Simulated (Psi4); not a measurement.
A dimer, CH4 ··· C2H4 (SMILES C and C=C); the first 5 atoms form monomer A.

```
11

C      0.0000     0.0000     0.0000
H     -0.1138     0.8959    -0.6088
H      0.0493    -0.8748    -0.6470
H      0.9166     0.0718     0.5838
H     -0.8521    -0.0930     0.6720
C     -4.3475    -0.8841    -1.8880
C     -3.8975    -0.8643    -0.6424
H     -3.8276    -0.3736    -2.6897
H     -5.2544    -1.4115    -2.1579
H     -2.9906    -0.3369    -0.3725
H     -4.4173    -1.3748     0.1593
```

### Question
What interaction energy does SAPT0/jun-cc-pVDZ, frozen core (Psi4) give, and which attractive term is the largest?

### Answer
Total -0.35 kJ/mol: electrostatics -0.93, exchange 3.37, induction -0.34, dispersion -2.45. The most attractive term is dispersion.
